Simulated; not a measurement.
Band gap (eV) of solids, some of them layered, at two levels: HSE06 (plane waves, PAW), and PBE0 (PAW).

HSE06 values are at the measured cell, PBE0 values at the measured cell.

```json
[
 {"solid": "litharge PbO", "HSE06": "1.86", "PBE0": "2.52"},
 {"solid": "1T (CdI2-type) ZrSe2", "HSE06": "0.88", "PBE0": "1.52"},
 {"solid": "Tl4HgI6 (P4/mnc, No. 128)", "HSE06": "2.05", "PBE0": "?"},
 {"solid": "rhombohedral A7 Sb", "HSE06": "0.00", "PBE0": "0.00"},
 {"solid": "TlS (I4/mcm, No. 140)", "HSE06": "0.86", "PBE0": "1.49"},
 {"solid": "1T (CdI2-type) SnS2", "HSE06": "2.25", "PBE0": "2.94"}
]
```

### Question
Estimate the withheld PBE0 value from the other rows.

### Answer
One way: carry over the typical difference. The differences PBE0 − HSE06 of the other rows, in order: 0.00, 0.63, 0.64, 0.66, 0.69; median 0.64. Tl4HgI6 (P4/mnc, No. 128): 2.05 + (0.64) = 2.69 eV; the run gives 2.71 eV. The 0.00 is that of Sb, which has no gap at either level and so says nothing about the shift; over the other rows the differences spread only from 0.63 to 0.69.

Over all 6 rows PBE0 is the larger in 5.

Database compounds that came out metallic weren't drawn.

The program's runs of these crystals have no spin polarisation.

Levels without +SOC have no spin–orbit coupling; where heavier elements are present it shifts gaps, mostly down, and can invert bands. A gap of zero means that the bands touch or overlap. Density-functional gaps are differences of (generalised) Kohn–Sham levels. The program's density-functional and Hartree–Fock values are scalar-relativistic unless marked +SOC, with PAW data made under PBE.
